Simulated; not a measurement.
in.yaml

```yaml
crystal:
  periodic: [false, false, false]
  atoms:
    - {symbol: Al, position_ang: [0.000000, 0.000000, -0.091021]}
    - {symbol: Al, position_ang: [0.000000, 0.000000, -2.767959]}
    - {symbol: H, position_ang: [0.000000, 0.000000, 2.858979]}
basis:
  gaussian: {orbitals: cc-pVDZ}
correlation: {active_space: {window: {electrons: 3, orbitals: 3}}}
scf: {lower_state_search: off}
magnetization: {spin_polarized: true, initial_magnetization: 1}
```

```sh
$ dft run in.yaml --threads 1 --pin off --events-out ev --progress --plain --max-ram 2393MiB
```

Task: One thing in this input was set wrong on purpose, beside settings that are merely unusual. What is the gravest fault, and what does the program do?

Result: Active space on unrestricted orbitals. How the run ends: refused.
```
Error: invalid value for `correlation.active_space`: it starts from restricted Hartree–Fock orbitals; set hamiltonian.xc: hf without magnetization.spin_polarized
```

Timing: the calculation behind this (3 atoms in its input) lasted 0.03 s of wall time on one thread of Intel Xeon Platinum 8488C. The host was shared, so the time is rough. The program was a development build.
